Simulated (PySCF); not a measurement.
Gas-phase reaction: 2 CH3CCl3 + C4H6 (cyclic) ⇌ 2 CCl3 + 2 C3H6 (propylene)

Energies from PySCF (xtb for GFN2), thermal terms from the rigid-rotor harmonic-oscillator model, ideal gas at 1 bar. † marks an energy on the PBE0/def2-TZVP geometry and frequencies; other levels use their own. MP2 and CCSD(T) freeze the core. Open shells (unrestricted): CCl3 (multiplicity 2); the rest are closed-shell singlets. GFN2 has no spin-polarisation term. MP2 isn't extrapolated to the basis-set limit. CCSD(T) isn't extrapolated to the basis-set limit.

| level | ΔH°(298 K), kJ |
|---|---|
| BLYP/def2-TZVP† | 205 |
| CCSD(T)/def2-TZVPP† | ___ |
| GFN2-xTB | ___ |
| MP2/def2-SVP† | 360 |
| PBE/def2-SVP | 297 |
| PBE0/def2-SVP† | ___ |
| PBE0/def2-TZVP | ___ |
| ωB97X-V/def2-TZVP† | 309 |

Complete the blanks.


- CCSD(T)/def2-TZVPP†, ΔH°(298 K), kJ: 309
- GFN2-xTB, ΔH°(298 K), kJ: 393
- PBE0/def2-SVP†, ΔH°(298 K), kJ: 313
- PBE0/def2-TZVP, ΔH°(298 K), kJ: 279
